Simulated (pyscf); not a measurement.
Optimised with ωB97X-D3(BJ)/def2-SVP in PySCF.

**Question.** For H₃C–Al(OH)–OH + CH₃• → •H₂C–Al(OH)–OH + CH₄, a hydrogen abstraction (doublet surface; C–H broken, C–H formed), PBE/def2-TZVP gives ΔE‡ = 6.8 kcal/mol and ΔE = -6.2 kcal/mol (zero: the separated reactants). In which direction and how far do r²SCAN/def2-TZVP, B3LYP-D3(BJ)/def2-TZVP, ωB97M-D3(BJ)/def2-TZVP move these?

**Answer.** r²SCAN: ΔE‡ = 10.0 kcal/mol, ΔE = -6.0 kcal/mol; B3LYP-D3(BJ): ΔE‡ = 10.0 kcal/mol, ΔE = -6.7 kcal/mol; ωB97M-D3(BJ): ΔE‡ = 13.3 kcal/mol, ΔE = -6.3 kcal/mol. PBE's barrier lies under all of them, by 3.2 to 6.5 kcal/mol. Its reaction energy lies within 0.5 kcal/mol of all of them. Low barriers are usual for a GGA, whose delocalisation error favours stretched bonds. On the reactant side the descent ends in a complex (not fully relaxed), which lies under both the separated species and the saddle at ωB97X-D3(BJ)/def2-TZVP. One saddle was located; it need not be the lowest between these sides. The angle at the transferred H is 177°.
